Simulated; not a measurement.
Saddle point of C3H8O, singlet (C₃H₈O (CCOC) → CH₄O ([CH3][OH]) + C₂H₄ (C=C); bonds formed: O1–H9; bonds broken: O1–C3, C6–H9), PBE0-D4/def2-TZVP structure:

```json
{"atom": "O1", "x (Å)": "-0.8661", "y (Å)": "-0.4352", "z (Å)": "0.0658"}
{"atom": "C2", "x (Å)": "-0.6384", "y (Å)": "-1.1931", "z (Å)": "-1.0946"}
{"atom": "C3", "x (Å)": "0.0584", "y (Å)": "1.1337", "z (Å)": "0.2122"}
{"atom": "H4", "x (Å)": "-0.7990", "y (Å)": "1.7639", "z (Å)": "0.4201"}
{"atom": "H5", "x (Å)": "0.4309", "y (Å)": "1.2024", "z (Å)": "-0.8063"}
{"atom": "C6", "x (Å)": "0.8976", "y (Å)": "0.6805", "z (Å)": "1.2538"}
{"atom": "H7", "x (Å)": "1.9342", "y (Å)": "0.4642", "z (Å)": "1.0216"}
{"atom": "H8", "x (Å)": "0.6978", "y (Å)": "1.0200", "z (Å)": "2.2633"}
{"atom": "H9", "x (Å)": "0.0345", "y (Å)": "-0.4237", "z (Å)": "0.8963"}
{"atom": "H10", "x (Å)": "0.4290", "y (Å)": "-1.2173", "z (Å)": "-1.3613"}
{"atom": "H11", "x (Å)": "-0.9783", "y (Å)": "-2.2203", "z (Å)": "-0.9361"}
{"atom": "H12", "x (Å)": "-1.2005", "y (Å)": "-0.7753", "z (Å)": "-1.9348"}
```

Energies are electronic, without zero-point energy. Barriers and step energies count from the start structure reached by relaxing down the imaginary mode; all methods use the PBE0-D4 structures, on which another method's saddle can fall below an end. Computed with an electronic-structure code (basis: def2-TZVPP, with def2-QZVPP for the basis limit); correlated methods freeze the cores. B3LYP uses VWN-RPA correlation. Extrapolation: Hartree–Fock as exp(−7.88 √X), correlation as X^−2.97.

```tsv
method	barrier (kcal/mol)	step energy (kcal/mol)
SPW92	58.55	24.82
PBE-D4	59.84	16.87
BLYP-D4	?	12.42
r2SCAN-D4	64.52	17.79
B97M-V	68.76	17.21
PBE0-D4	67.98	18.98
B3LYP-D4	66.69	14.58
r2SCAN0-D4	?	19.22
BHLYP-D4	75.70	16.80
CAM-B3LYP-D4	69.96	17.06
wB97X-V	71.65	19.12
wB97M-V	68.90	16.52
B2PLYP	67.64	14.58
PBE-QIDH	71.77	19.65
RPA on PBE	68.56	15.23
HF	87.60	13.51
MP2	?	16.50
CCSD	74.24	15.51
CCSD(T)	69.99	15.28
```

Task: Fill in the withheld barriers. (An estimate is asked for; the value comes from the calculation.)

Result: Computed: r2SCAN0-D4 70.39; MP2 68.24; BLYP-D4 60.00 kcal/mol. Each is the energy of the saddle less that of the start structure, by the same method.

For comparison, the barrier by CCSD(T) at an estimated basis limit (MP2 extrapolated from triple and quadruple zeta, plus CCSD(T) − MP2 in triple zeta) is 69.83 kcal/mol.

The T1 diagnostic stays at or below 0.017.

Labels in which every atom is bracketed show which atoms are joined, not bond orders.

For scale, one of the runs: CCSD(T)/def2-TZVPP, 236 basis functions (an equivalent command: `dft run in.yaml --threads 4`). The run took 100 s on 4 CPU threads (shared host), with 4.6 GiB of host memory at its peak.
